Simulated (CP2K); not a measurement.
# C3H2O (2-cyclopropen-1-one): BLYP-D3(BJ)/DZVP-MOLOPT-SR-GTH (core potential), part 2 of 2

CP2K 2026.2.

### 3 The triplet, same level

The input, gas.inp:

```
&GLOBAL
  PROJECT gas
  RUN_TYPE ENERGY
  PRINT_LEVEL MEDIUM
&END GLOBAL
&FORCE_EVAL
  METHOD QS
  &DFT
    BASIS_SET_FILE_NAME BASIS_MOLOPT
    POTENTIAL_FILE_NAME GTH_POTENTIALS
    MULTIPLICITY 3
    SPIN_POLARIZED T
    &QS
      METHOD GPW
      EPS_DEFAULT 1.0E-10
    &END QS
    &MGRID
      CUTOFF 400
      REL_CUTOFF 50
      NGRIDS 4
    &END MGRID
    &POISSON
      PERIODIC NONE
      POISSON_SOLVER MULTIPOLE
    &END POISSON
    &SCF
      SCF_GUESS ATOMIC
      EPS_SCF 1.0E-06
      MAX_SCF 50
      &OT
        MINIMIZER CG
        PRECONDITIONER FULL_ALL
      &END OT
      &OUTER_SCF
        EPS_SCF 1.0E-06
        MAX_SCF 10
      &END OUTER_SCF
    &END SCF
    &XC
      &XC_FUNCTIONAL BLYP
      &END XC_FUNCTIONAL
      &VDW_POTENTIAL
        POTENTIAL_TYPE PAIR_POTENTIAL
        &PAIR_POTENTIAL
          TYPE DFTD3(BJ)
          PARAMETER_FILE_NAME dftd3.dat
          REFERENCE_FUNCTIONAL BLYP
          R_CUTOFF 15
        &END PAIR_POTENTIAL
      &END VDW_POTENTIAL
    &END XC
    &PRINT
      &MOMENTS
        PERIODIC F
        REFERENCE COM
        MAX_MOMENT 1
      &END MOMENTS
      &MO_CUBES
        NLUMO 1
        NHOMO -1
        WRITE_CUBE F
      &END MO_CUBES
      &HIRSHFELD OFF
      &END HIRSHFELD
    &END PRINT
  &END DFT
  &SUBSYS
    &CELL
      ABC 9.7 10.1 9
      PERIODIC NONE
    &END CELL
    &COORD
      O      4.820700     3.484025     5.481165
      C      4.832050     4.571855     4.983175
      C      5.429210     5.574175     4.167085
      C      4.258710     5.854685     4.753205
      H      6.201830     5.967995     3.518835
      H      3.498170     6.615975     4.872685
    &END COORD
    &KIND O
      BASIS_SET DZVP-MOLOPT-SR-GTH-q6
      POTENTIAL GTH-BLYP-q6
    &END KIND
    &KIND C
      BASIS_SET DZVP-MOLOPT-SR-GTH-q4
      POTENTIAL GTH-BLYP-q4
    &END KIND
    &KIND H
      BASIS_SET DZVP-MOLOPT-SR-GTH-q1
      POTENTIAL GTH-BLYP-q1
    &END KIND
  &END SUBSYS
&END FORCE_EVAL
```

Started as:

```sh
$ OMP_NUM_THREADS=1 cp2k.psmp -i gas.inp > gas.out 2>&1
```

The log of the run:

```text
CP2K| version string:                                       CP2K version 2026.2
 CP2K| Input file name                                                   gas.inp

 GLOBAL| Basis set file name                                        BASIS_MOLOPT
 GLOBAL| Potential file name                                      GTH_POTENTIALS
 GLOBAL| Coordinate file name                                      __STD_INPUT__
 GLOBAL| Method name                                                        CP2K
 GLOBAL| Project name                                                        gas
 GLOBAL| Run type                                                         ENERGY
 GLOBAL| FFT library                                                       FFTW3
 GLOBAL| Diagonalization library                                       ScaLAPACK
 GLOBAL| Global print level                                               MEDIUM
 GLOBAL| Total number of message passing processes                             1
 GLOBAL| Number of threads for this process                                    1
 GLOBAL| CPU model name                                                  UNKNOWN

 CELL| Volume [angstrom^3]:                                           881.730000
 CELL| Vector a [angstrom]:       9.700     0.000     0.000   |a| =     9.700000
 CELL| Vector b [angstrom]:       0.000    10.100     0.000   |b| =    10.100000
 CELL| Vector c [angstrom]:       0.000     0.000     9.000   |c| =     9.000000
 CELL| Angle (b,c), alpha [degree]:                                    90.000000
 CELL| Angle (a,c), beta  [degree]:                                    90.000000
 CELL| Angle (a,b), gamma [degree]:                                    90.000000
 CELL| Numerically orthorhombic:                                             YES
 CELL| Periodicity                                                          NONE

 GENERATE|  Preliminary Number of Bonds generated:                             0
 GENERATE|  Achieved consistency in connectivity generation.

 PW_GRID| Information for grid number                                          1
 PW_GRID| Cutoff [a.u.]                                                     31.2
 PW_GRID| spherical cutoff:                                                   NO
 PW_GRID|   Bounds   1              0      49                Points:          50
 PW_GRID|   Bounds   2              0      49                Points:          50
 PW_GRID|   Bounds   3              0      49                Points:          50
 PW_GRID| Volume element (a.u.^3)  0.4760E-01     Volume (a.u.^3)      5950.2091
 PW_GRID| Grid span                                                    HALFSPACE

 DFT| Spin unrestricted (spin-polarized) Kohn-Sham calculation               UKS
 DFT| Multiplicity                                                             3
 DFT| Number of spin states                                                    2
 DFT| Charge                                                                   0
 DFT| Self-interaction correction (SIC)                                       NO
 DFT| Cutoffs: density                                              1.000000E-10
 DFT|          gradient                                             1.000000E-10
 DFT|          tau                                                  1.000000E-10
 DFT|          cutoff_smoothing_range                               0.000000E+00
 DFT| XC density smoothing                                                  NONE
 DFT| XC derivatives                                                          PW

 FUNCTIONAL| BECKE88:
 FUNCTIONAL| LYP:

 vdW POTENTIAL|                                                   Pair Potential
 vdW POTENTIAL|          DFT-D3 (Version 3.1)
 vdW POTENTIAL|          Potential Form: S. Grimme et al, JCP 132: 154104 (2010)
 vdW POTENTIAL|          BJ Damping: S. Grimme et al, JCC 32: 1456 (2011)
 vdW POTENTIAL|          Cutoff Radius [Bohr]:                             28.35
 vdW POTENTIAL|          s6 Scaling Factor:                               1.0000
 vdW POTENTIAL|          a1 Damping Factor:                               0.4298
 vdW POTENTIAL|          s8 Scaling Factor:                               2.6996
 vdW POTENTIAL|          a2 Damping Factor:                               4.2359
 vdW POTENTIAL|          Cutoff for CN calculation:                   0.1000E-05

 QS| Method:                                                                 GPW
 QS| Density plane wave grid type                        NON-SPHERICAL FULLSPACE
 QS| Number of grid levels:                                                    4
 QS| Density cutoff [a.u.]:                                                200.0
 QS| Multi grid cutoff [a.u.]: 1) grid level                               200.0
 QS|                           2) grid level                                66.7
 QS|                           3) grid level                                22.2
 QS|                           4) grid level                                 7.4
 QS| Grid level progression factor:                                          3.0
 QS| Relative density cutoff [a.u.]:                                        25.0
 QS| Interaction thresholds: eps_pgf_orb:                                1.0E-05
 QS|                         eps_filter_matrix:                          0.0E+00
 QS|                         eps_core_charge:                            1.0E-12
 QS|                         eps_rho_gspace:                             1.0E-10
 QS|                         eps_rho_rspace:                             1.0E-10
 QS|                         eps_gvg_rspace:                             1.0E-05
[... 180 lines left out ...]
                                     Kinetic Energy ::           11.772805853933
[... 4 lines left out ...]
                                     Coulomb Energy ::           13.664235157485
[... 24 lines left out ...]
                  Iteration          Convergence                     Energy [au]
[... 9 lines left out ...]
                                   Potential Energy ::           -8.780845496085
[... 4 lines left out ...]
                       Total Pseudopotential Energy ::          -11.999056607714
[... 28 lines left out ...]
 Energy components [Hartree]           Total Energy ::           -0.375350001957
[... 4 lines left out ...]
                                        Core Energy ::           -0.456179877518
[... 3 lines left out ...]
                       Local Pseudopotential Energy ::           -1.238644281395
[... 49 lines left out ...]
  Decoupling Energy:                                               0.0112481831
[... 7 lines left out ...]
  Decoupling Energy:                                               0.0001690714
[... 7 lines left out ...]
  Decoupling Energy:                                               0.0006406745
[... 7 lines left out ...]
  Decoupling Energy:                                               0.0004719263
[... 7 lines left out ...]
  Decoupling Energy:                                               0.0001928728
[... 7 lines left out ...]
  Decoupling Energy:                                               0.0000109275
[... 7 lines left out ...]
  Decoupling Energy:                                               0.0000044920
[... 7 lines left out ...]
  Decoupling Energy:                                              -0.0000009158
[... 7 lines left out ...]
  Decoupling Energy:                                               0.0000065027
[... 7 lines left out ...]
  Decoupling Energy:                                               0.0000135349
[... 7 lines left out ...]
  Decoupling Energy:                                               0.0000253539
[... 7 lines left out ...]
  Decoupling Energy:                                               0.0000246036
[... 7 lines left out ...]
  Decoupling Energy:                                               0.0000290811
[... 7 lines left out ...]
  Decoupling Energy:                                               0.0000249476
[... 7 lines left out ...]
  Decoupling Energy:                                               0.0000260527
[... 7 lines left out ...]
  Decoupling Energy:                                               0.0000279959
[... 7 lines left out ...]
  Decoupling Energy:                                               0.0000286267
[... 7 lines left out ...]
  Decoupling Energy:                                               0.0000287036
[... 7 lines left out ...]
  Decoupling Energy:                                               0.0000289691
[... 7 lines left out ...]
  Decoupling Energy:                                               0.0000292210
[... 7 lines left out ...]
  Decoupling Energy:                                               0.0000291221
[... 7 lines left out ...]
  Decoupling Energy:                                               0.0000295787
[... 7 lines left out ...]
  Decoupling Energy:                                               0.0000295072
[... 7 lines left out ...]
  Decoupling Energy:                                               0.0000296350
[... 7 lines left out ...]
  Decoupling Energy:                                               0.0000295910
[... 15 lines left out ...]
  Exchange-correlation energy:                                 -9.28557553894449
[... 15 lines left out ...]
  Step     Update method      Time    Convergence         Total energy    Change
[... 7 lines left out ...]
  Decoupling Energy:                                               0.0000298998
[... 7 lines left out ...]
  Decoupling Energy:                                               0.0000297938
     - OT LS       0.28E+00    0.7                      -33.9580030995
  Decoupling Energy:                                               0.0000297482
     5 OT CG       0.28E+00    1.4     0.00000224       -33.9580031109 -6.96E-09
  Decoupling Energy:                                               0.0000297358
     - OT LS       0.28E+00    0.7                      -33.9580031118
  Decoupling Energy:                                               0.0000297357
     6 OT CG       0.28E+00    1.4     0.00000073       -33.9580031118 -8.77E-10

  *** SCF run converged in     6 steps ***

  Electronic density on regular grids:        -19.9999999999        0.0000000001
  Core density on regular grids:               19.9999999987       -0.0000000013
  Total charge density on r-space grids:       -0.0000000012
  Total charge density g-space grids:          -0.0000000012

  Overlap energy of the core charge distribution:               0.00000233379663
  Self energy of the core charge distribution:                -84.59358338749942
  Core Hamiltonian energy:                                     25.55516526241213
  Hartree energy:                                              34.37326803598216
  Exchange-correlation energy:                                 -9.28557431112341
  Dispersion energy:                                           -0.00728104532623

  Total energy:                                               -33.95800311175814

  outer SCF iter =    2 RMS gradient =   0.73E-06 energy =        -33.9580031118
  outer SCF loop converged in   2 iterations or  110 steps

  Integrated spin density:                                          2.0000000001
  Integrated absolute spin density:                                 2.1291028022
  Ideal and single determinant S**2 :                    2.000000       2.014945

 !-----------------------------------------------------------------------------!
                     Mulliken Population Analysis

 #  Atom  Element  Kind  Atomic population (alpha,beta) Net charge  Spin moment
       1     O        1         3.354737     2.850332    -0.205069     0.504405
       2     C        2         1.891264     1.884281     0.224455     0.006983
       3     C        2         2.372555     1.671538    -0.044093     0.701017
       4     C        2         2.372599     1.671695    -0.044294     0.700904
       5     H        3         0.504392     0.461050     0.034558     0.043341
       6     H        3         0.504454     0.461104     0.034443     0.043350
 # Total charge and spin       11.000000     9.000000     0.000000     2.000000

 !-----------------------------------------------------------------------------!

 ELECTRIC/MAGNETIC MOMENTS
  Reference Point [Bohr]              9.13617017      9.11189290      9.20062738
  Charges
    Electronic=    -20.00000000    Core=    20.00000000    Total=     0.00000000
  Dipoles are based on the traditional operator.
  Dipole moment [Debye]
    X=  0.1352863E-01 Y=  0.1196109E+01 Z= -0.5482499E+00  Total=      1.3158415

  Eigenvalues of the occupied subspace spin            1
 ---------------------------------------------
      -1.03570678     -0.84459821     -0.53311167     -0.51183840
      -0.47337153     -0.43080422     -0.41910879     -0.34027904
      -0.29961173     -0.27053147     -0.07188267
 Fermi Energy [eV] :   -1.956027

  Eigenvalues of the occupied subspace spin            2
 ---------------------------------------------
      -1.01377323     -0.82173619     -0.50098249     -0.49375729
      -0.45875625     -0.40962292     -0.38992803     -0.32589080
      -0.26073320
 Fermi Energy [eV] :   -7.094911

  Using OT eigensolver for additional unoccupied orbitals spin            1
  Lowest Eigenvalues of the unoccupied subspace spin            1
 -----------------------------------------------------
 OT| Eigensolver reached convergence in 85 iterations
      -0.02107469

  Using OT eigensolver for additional unoccupied orbitals spin            2
  Lowest Eigenvalues of the unoccupied subspace spin            2
 -----------------------------------------------------
 OT| Eigensolver reached convergence in 83 iterations
      -0.21189746

 HOMO - LUMO gap [eV] :    1.382556
 HOMO - LUMO gap [eV] :    1.328888

 ENERGY| Total FORCE_EVAL ( QS ) energy [hartree]            -33.958003111758138

 MEMORY| Estimated peak process memory [MiB]                                1011

 -------------------------------------------------------------------------------
 ----                             MULTIGRID INFO                            ----
 -------------------------------------------------------------------------------
 count for grid        1:          10209          cutoff [a.u.]          200.00
 count for grid        2:           4403          cutoff [a.u.]           66.67
 count for grid        3:           2367          cutoff [a.u.]           22.22
 count for grid        4:            660          cutoff [a.u.]            7.41
 total gridlevel count  :          17639

 -------------------------------------------------------------------------------
 -                                                                             -
 -                                T I M I N G                                  -
 -                                                                             -
 -------------------------------------------------------------------------------
 SUBROUTINE                       CALLS  ASD         SELF TIME        TOTAL TIME
                                MAXIMUM       AVERAGE  MAXIMUM  AVERAGE  MAXIMUM
 CP2K                                 1  1.0    0.154    0.154  120.141  120.141
 qs_energies                          1  2.0    0.000    0.000  119.629  119.629
 scf_env_do_scf                       1  3.0    0.000    0.000  118.732  118.732
 scf_env_do_scf_inner_loop          110  4.0    0.007    0.007  116.209  116.209
 qs_ks_update_qs_env                112  5.0    0.001    0.001   92.644   92.644
 rebuild_ks_matrix                  110  6.0    0.000    0.000   92.636   92.636
 qs_ks_build_kohn_sham_matrix       110  7.0    0.011    0.011   92.636   92.636
 qs_vxc_create                      110  8.0    0.002    0.002   76.480   76.480
 fft_wrap_pw1pw2                   2723 10.1    0.039    0.039   69.548   69.548
 fft_wrap_pw1pw2_200               1721 11.7    0.465    0.465   67.021   67.021
 xc_vxc_pw_create                    56  9.0    1.021    1.021   52.062   52.062
 xc_rho_set_and_dset_create         110 10.0    5.895    5.895   51.650   51.650
 fft3d_s                           2724 12.1   42.623   42.623   42.635   42.635
 xc_pw_derive                       996 11.0    0.009    0.009   42.583   42.583
 qs_rho_update_rho_low              111  5.0    0.001    0.001   25.523   25.523
 -------------------------------------------------------------------------------

 -------------------------------------------------------------------------------
```

It took 2 min on 1 thread of Arm Neoverse V2, shared host; peak memory 0.99 GiB.

### 4 What came out

What follows sums up all 2 parts.

At BLYP-D3(BJ)/DZVP-MOLOPT-SR-GTH (core potential):

| quantity | value |
| --- | --- |
| singlet: total energy | -34.09332 Eh |
| singlet: dipole moment | 4.05 D |
| singlet: HOMO energy | -5.37 eV |
| singlet: LUMO energy | -1.90 eV |
| singlet: HOMO–LUMO gap | 3.47 eV |
| singlet: dispersion energy | -19.12 kJ/mol |
| triplet: total energy | -33.95800 Eh |
| triplet: dipole moment | 1.32 D |
| triplet: HOMO energy (highest over α and β) | -1.96 eV |
| triplet: dispersion energy | -19.12 kJ/mol |
| triplet: ⟨S²⟩ | 2.015 |
| vertical energy of the triplet above the singlet | 3.682 eV |

What this shows: At this shape the triplet lies 3.68 eV (355 kJ/mol) above the singlet.
